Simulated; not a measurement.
Consider the substitution at a C–C bond: `C/C(C=S)=C/N` + H₂S → `C/C(S)=C/N` + `C=S`.

Computed with an electronic-structure code on PBE0-D4/def2-TZVP structures; ΔE is electronic, products minus reactants. CCSD(T)/CBS adds triple-zeta CCSD(T) − MP2 to the extrapolated MP2 energy (def2 sets, frozen cores). This one scheme is used for every species. Double bonds are as drawn, so ΔE can hold a change between cis and trans. DFT in def2-TZVPP. B3LYP here is the variant with VWN-RPA as its local correlation; programs differ in this. One conformer a species, not always the lowest.

```
             level  ΔE (kcal/mol)
            PBE-D4           18.2
          B3LYP-D4           17.2
            B2PLYP           16.0
               PBE           17.8
     HF/def2-TZVPP           13.3
    MP2/def2-TZVPP           15.3
   CCSD/def2-TZVPP           12.9
SCS-MP2/def2-QZVPP           13.6
```

**Question.** What does CCSD(T)/CBS give? (Best estimate.)

**Answer.** The calculation gave: +13.6 kcal/mol. The listed levels differ from it by 4.6, 3.6, 2.4, 4.2, -0.3, 1.7, -0.7, 0.0 kcal/mol.

Largest T1 diagnostic among the species: 0.016.

From PBE to PBE0 (25 % exact exchange), in def2-TZVPP and without D4, ΔE moves by −0.9 kcal/mol.

CCSD(T)/CBS has its own doubt, a few kJ/mol and more with outer-core shells, so smaller differences from it don't rank the levels.

Wall times of runs on species here (3 to 13 atoms): PBE-D4/def2-TZVPP single point (4 runs), 0.2 to 4.2 s each; B3LYP-D4/def2-TZVPP single point (4 runs), 0.25 to 8 s each; PBE0-D4/def2-TZVP relaxation (4 runs), 0.6 to 44 s each; CCSD(T)/def2-TZVPP single point (4 runs), 0.3 s to 22 min each. They ran on 2 to 4 threads of Arm Neoverse V1 (where recorded). Some hosts were shared with other jobs. The program was a development build.
